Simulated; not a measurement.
in.yaml

```yaml
crystal:
  periodic: [false, false, false]
  atoms:
    - {symbol: C, position_ang: [0.000000, 0.039970, 2.541179]}
    - {symbol: Al, position_ang: [0.000000, -0.007874, 0.644798]}
    - {symbol: P, position_ang: [0.000000, -0.053217, -1.505512]}
    - {symbol: H, position_ang: [0.000000, 1.369829, -1.277445]}
basis:
  gaussian: {orbitals: cc-pVDZ}
magnetization: {spin_polarized: false, initial_magnetization: 5}
hamiltonian: {pseudopotentials: {relativity: scalar}}
correlation: {method: bccd_t, electrons: valence}
```

```sh
$ dft run in.yaml --threads 1 --pin off --events-out ev --progress --plain --max-ram 2393MiB
```

The program prints:

```
552 factors; integrals over basis functions are off by at most 1.2e-3 eV
mean field evaluation 1: about -16923.6248 eV, gradient 1.0e1 eV
mean field evaluation 2: about -16923.6308 eV, gradient 1.0e1 eV
mean field evaluation 4: about -16925.2364 eV, gradient 2.7e0 eV
mean field evaluation 8: about -16925.4524 eV, gradient 4.7e-1 eV
mean field evaluation 16: about -16925.5320 eV, gradient 1.5e-4 eV
mean field evaluation 32: about -16925.5312 eV, gradient 2.2e-1 eV
mean field evaluation 64: about -16924.1564 eV, gradient 8.1e0 eV
mean field evaluation 96: about -16925.5310 eV, gradient 1.6e-1 eV
mean field evaluation 128: about -16925.5178 eV, gradient 8.8e-1 eV
mean field evaluation 160: about -16924.9562 eV, gradient 2.5e-2 eV
...
cycle   6  -6.82839427 eV  change   -2.5e-4 eV  update   1.9e-3
cycle   7  -6.82861442 eV  change   -2.2e-4 eV  update   1.7e-3
cycle   8  -6.82877577 eV  change   -1.6e-4 eV  update   1.4e-3
cycle   9  -6.82835121 eV  change    4.2e-4 eV  update   8.6e-4
cycle  10  -6.82798683 eV  change    3.6e-4 eV  update   4.0e-4
cycle  11  -6.82796630 eV  change    2.1e-5 eV  update   1.7e-4
cycle  12  -6.82799932 eV  change   -3.3e-5 eV  update   8.8e-5
cycle  13  -6.82798656 eV  change    1.3e-5 eV  update   4.2e-5
cycle  14  -6.82797059 eV  change    1.6e-5 eV  update   2.2e-5
cycle  15  -6.82797572 eV  change   -5.1e-6 eV  update   1.1e-5
perturbative correction -0.24736307 eV, -0.0090904251 hartree
Total energy: -16932.60730644 eV, -622.2618411782 hartree
Relativity: scalar
```

Ran on 1 thread of Arm Neoverse V1, shared host: 21 s wall, 0.18 GiB peak host memory.
